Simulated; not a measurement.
in.yaml

```yaml
crystal:
  periodic: [false, false, false]
  atoms:
    - {symbol: Ge, position_ang: [0.000000, -0.063215, 0.688572]}
    - {symbol: N, position_ang: [0.000000, 0.445198, -1.171865]}
    - {symbol: O, position_ang: [0.000000, -0.195721, -2.168557]}
    - {symbol: H, position_ang: [0.000000, 1.475875, 1.083109]}
basis:
  gaussian: {orbitals: def2-SVP, point_charges: [{charge: -1.00, position_ang: [4.702, 0.152, -0.178]}]}
magnetization: {spin_polarized: false, initial_magnetization: 4}
correlation: {method: mp2, electrons: outside_noble_gas}
scf: {lower_state_search: off}
```

```sh
$ dft run in.yaml --threads 1 --pin off --events-out ev --progress --plain --max-ram 2393MiB
```

Problem. Roughly how long does this take on 1 thread of Intel Xeon Platinum 8259CL, shared host, and how much host memory?

Solution. 0.93 s wall and 0.13 GiB.

```
these checks for a lower state are left out or cut short: stability, starts, cluster_reference, orbital_swaps, neighbouring_geometries, increment
637 factors; integrals over basis functions are off by at most 1.4e-3 eV
mean field evaluation 1: about -59991.4950 eV, gradient 1.8e1 eV
mean field evaluation 2: about -59991.5835 eV, gradient 1.8e1 eV
mean field evaluation 4: about -59992.8846 eV, gradient 4.8e0 eV
mean field evaluation 8: about -59993.0154 eV, gradient 7.3e-1 eV
mean field evaluation 16: about -59993.0358 eV, gradient 2.8e-4 eV
mean field -59993.03576227 eV, -2204.7033995231 hartree, gradient 5.8e-6 eV, S^2 6.000000; 0 other end points of the search recorded, 0 dependent functions left out
16 core orbitals not correlated: weight in the atoms' cores, before any rotation towards them, 0.997 or more for the frozen orbitals, at most 0.002 for the correlated occupied ones
reference -59993.03576227 eV, -2204.7033995231 hartree; 10, 6 occupied and 39, 43 virtual orbitals, 637 factors
second order -10.29974395 eV of doubles, -0.27673109 eV of singles
Total energy: -60003.61223731 eV, -2205.0920778119 hartree
Checks for a lower state left out: stability, starts, cluster_reference, orbital_swaps, neighbouring_geometries, increment
```
